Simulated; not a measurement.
The input, for the program:

```yaml
crystal:
  periodic: [false, false, false]
  atoms:
    - {symbol: Ge, position_ang: [0.000000, 0.000000, 2.161900]}
    - {symbol: Ge, position_ang: [0.000000, 0.000000, -0.198500]}
    - {symbol: N, position_ang: [0.000000, 0.000000, -1.963400]}
basis:
  gaussian: {orbitals: cc-pVDZ}
magnetization: {spin_polarized: false, initial_magnetization: 3}
hamiltonian: {xc: hf}
output: {forces: true, orbitals: {seedname: orbitals}}
```

```sh
$ dft run in.yaml --threads 1 --pin off --events-out ev --progress --plain --max-ram 2393MiB
```

Output:

```
794 factors; integrals over basis functions are off by at most 6.2e-4 eV
mean field evaluation 1: about -114413.8280 eV, gradient 4.1e1 eV
mean field evaluation 2: about -114413.8355 eV, gradient 4.1e1 eV
mean field evaluation 4: about -114418.9917 eV, gradient 2.1e1 eV
mean field evaluation 8: about -114421.8274 eV, gradient 1.1e0 eV
mean field evaluation 16: about -114421.9953 eV, gradient 9.9e-1 eV
mean field evaluation 32: about -114413.8280 eV, gradient 4.1e1 eV
mean field evaluation 64: about -114420.4110 eV, gradient 8.1e0 eV
mean field evaluation 96: about -114423.1526 eV, gradient 1.9e0 eV
mean field evaluation 128: about -114419.4744 eV, gradient 1.2e1 eV
mean field evaluation 160: about -114410.1174 eV, gradient 4.6e1 eV
mean field evaluation 192: about -114421.8694 eV, gradient 1.5e-4 eV
mean field evaluation 224: about -114414.3049 eV, gradient 9.6e0 eV
mean field -114423.28150102 eV, -4204.9780362765 hartree, gradient 9.9e-6 eV, S^2 3.750000; 7 other end points of the search recorded, 0 dependent functions left out
the calculation of the forces begins
reference -114423.28150102 eV, -4204.9780362765 hartree; 37, 34 occupied and 31, 34 virtual orbitals, 794 factors
Total energy: -114423.28150102 eV, -4204.9780362765 hartree
Atom 0 at     0.000000     0.000000     2.161900 Å, force    -0.000000    -0.000000     0.550065 eV/Å
Atom 1 at     0.000000     0.000000    -0.198500 Å, force     0.000000     0.000000    -2.166480 eV/Å
Atom 2 at     0.000000     0.000000    -1.963400 Å, force    -0.000000     0.000000     1.616414 eV/Å
Dipole moment:     0.000000    -0.000000     0.537448 e Å
```

Forces (eV/Å):
```
Ge   0.000  0.000  0.550
Ge   0.000  0.000 -2.166
N    0.000  0.000  1.616
```

Ran on 1 thread of Arm Neoverse V2, shared host: 10 s wall, 0.19 GiB peak host memory.
